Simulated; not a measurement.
C$_{2}$H$_{4}$FNO (`O/C=N/CF`), relaxed with RKS PBE-D4/def2-SVP from a rough embedded geometry. The force threshold is 0.03 eV/Å; the program also tests the step.

Charge 0, multiplicity 1.

Start:

```xyz
9

O     2.022   -0.616    0.621
C     0.861   -0.072    0.485
N     0.094   -0.538   -0.427
C    -1.243    0.269   -0.461
F    -0.969    1.547   -0.226
H     2.082   -1.395   -0.021
H     0.691    0.774    1.206
H    -1.643    0.174   -1.468
H    -1.895   -0.143    0.290
```

How much energy does the relaxation release, and in how many steps? (An estimate is asked.)

Computed: 57.12 kJ/mol, in 8 steps, 2 of them rejected.

Which bonds change most? (Estimate.)

The program gave: N3–C4 from 1.562 to 1.418 Å; C4–F5 from 1.328 to 1.399 Å; O1–C2 from 1.289 to 1.345 Å; C4–H9 from 1.076 to 1.115 Å.

Give the relaxed structure. (Estimate.)

The calculation gave: 
```xyz
9

O     2.099   -0.672    0.598
C     0.950   -0.001    0.401
N    -0.033   -0.509   -0.233
C    -1.232    0.222   -0.425
F    -1.232    1.508    0.127
H     1.975   -1.548    0.169
H     0.984    1.011    0.850
H    -1.430    0.326   -1.517
H    -2.083   -0.337    0.030
```
